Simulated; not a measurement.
## fcc Ir

Level of theory: PBE (PAW).

Numerical settings: plane-wave cutoff 500 eV, 20×20×1 k mesh (along the axes of the cell as run), Fermi–Dirac smearing 0.1 eV, scalar-relativistic PAW data made under PBE.

Cell: relaxed at this level.

surface energy of the (311) face: 2.88 J/m²
work function of the (311) face: 5.27 eV

The slab of 11 atoms is relaxed and unreconstructed.

Spin–orbit coupling is not included.

The computed numbers hold no vibrational or temperature effects.

It cost roughly 90 core-minutes of CPU time.

The program is a code for electronic structure.
